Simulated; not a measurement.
Two isomers of C3H4O2: A = `OC1=COC1`, B = `O=C/C=C\O`.

Program: an electronic-structure code. Geometries: PBE0-D4/def2-TZVP. ΔE: electronic, gas phase. CCSD(T)/CBS adds triple-zeta CCSD(T) − MP2 to the extrapolated MP2 energy (def2 sets, frozen cores). Functionals use def2-TZVPP. One conformer a species, not always the lowest.

Which isomer does CCSD(T)/CBS put lower? Give the gap. (An estimate is asked.)

Computed: B, by 42.9 kcal/mol.

Give E(B) − E(A) in kcal/mol with PBE-D4, MP2/def2-TZVPP, ωB97M-V, HF/def2-TZVPP, LDA (SPW92), PBE0-D4, CCSD(T)/def2-SVP. (An estimate is asked.)

The program gave: PBE-D4 -45.9, MP2/def2-TZVPP -43.9, ωB97M-V -43.5, HF/def2-TZVPP -45.6, LDA (SPW92) -44.4, PBE0-D4 -43.5, CCSD(T)/def2-SVP -46.7. None reverses the order clearly.

Does the order hold for the free energy at 298.15 K (harmonic terms from PBE0-D4)? (An estimate is asked.)

The calculation gave: Yes: G(B) − G(A) = -42.6 kcal/mol, for one conformer each.

Largest T1 diagnostic: 0.018.

In def2-TZVPP, CCSD(T) changes the Hartree–Fock value by +2.4 kcal/mol (the triples alone add −1.2 kcal/mol) and MP2 changes it by +1.8 kcal/mol. From BLYP to BHLYP (50 % exact exchange), in def2-TZVPP and without D4, E(B) − E(A) moves by +4.0 kcal/mol.

Wall-clock times of runs on species here (9 atoms): PBE0-D4/def2-TZVPP single point (2 runs), 2.3 to 3.1 s each; PBE0-D4/def2-TZVP vibrational analysis (2 runs), 84 s to 2.3 min each. They ran on 2 threads of Arm Neoverse V1 (where recorded). Some hosts were shared with other jobs. The program was a development build.
